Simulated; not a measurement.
We consider chalcopyrite AgAlS₂, described by LDA (plane waves, PAW).

Run with plane-wave cutoff 520 eV, 8×8×8 k mesh, Fermi–Dirac smearing 0.01 eV, no spin polarisation, scalar-relativistic PAW data made under PBE.

On both sides of the equilibrium volume: at 19.656 Å³/atom the pressure is 1.75 GPa and the direct gap at Γ 1.895 eV; at 20.458 Å³/atom they are -1.56 GPa and 1.747 eV. The fitted bulk modulus is 82.4 GPa.

Task: Work out the volume deformation potential of this gap and its pressure coefficient, in two ways.

Result: a_V = dE_g/d ln V = (1.747 − 1.895)/ln(20.458/19.656) = -3.70 eV. Since dP = −B d ln V, dE_g/dP = −a_V/B = 45 meV/GPa. Straight from the pressures: (1.895 − 1.747)/(1.75 − (-1.56)) = 45 meV/GPa. At this level and over this range the gap at Γ widens under pressure.

Spin–orbit coupling is not included.

Note: the bulk modulus comes from volumes at which shape and atoms were relaxed.
